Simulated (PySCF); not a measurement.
## Curvature of the energy in the electron number along the halogens, charge -1

Calculated with PySCF 2.14, in def2-TZVPPD, non-relativistic, def2-TZVPPD with the def2 core potential (28 electrons), ECP, def2-TZVPPD with the def2 core potential (60 electrons), ECP: one orbital is emptied in steps, and each cell gives the departure of E from the straight line at half an electron, in eV (from a cubic fit). The exact functional gives zero.

| species | orbital | LDA | PBE | r2SCAN | PBE0 | BHandHLYP | LC-wPBE | UHF |
| --- | --- | --- | --- | --- | --- | --- | --- | --- |
| Cl⁻ | 3p beta | -1.05 | -1.00 | -0.91 | -0.67 | -0.35 | 0.02 | 0.36 |
| Br⁻ | 4p beta | -0.97 | -0.92 | -0.85 | -0.62 | -0.34 | 0.05 | 0.30 |
| I⁻ | 5p beta | -0.86 | -0.82 | -0.75 | -0.56 | -0.32 | 0.07 | 0.24 |
| At⁻ | 6p beta | -0.82 | -0.78 | -0.71 | -0.53 | -0.31 | 0.08 | 0.22 |

Problem. How does the mean departure depend on the functional?

Solution. LDA -0.92 eV; PBE -0.88 eV; r2SCAN -0.80 eV; PBE0 -0.59 eV; BHandHLYP -0.33 eV; LC-wPBE 0.06 eV; UHF 0.28 eV. Semilocal functionals are convex (delocalisation error), Hartree-Fock is concave or straight, and exact exchange removes curvature roughly in proportion to its share, so among the functionals the range-separated hybrids usually come closest to zero.

At the full anion the orbital energy is positive in some cells, where the basis helps to hold the electron.

No spin-orbit coupling is included.

Run times: 21 of the runs behind this (PySCF) took 0.48 to 16 s of wall time each (median 5.1 s), on one thread of various Arm Neoverse and Intel Xeon processors. The hosts were shared, so the times are rough.
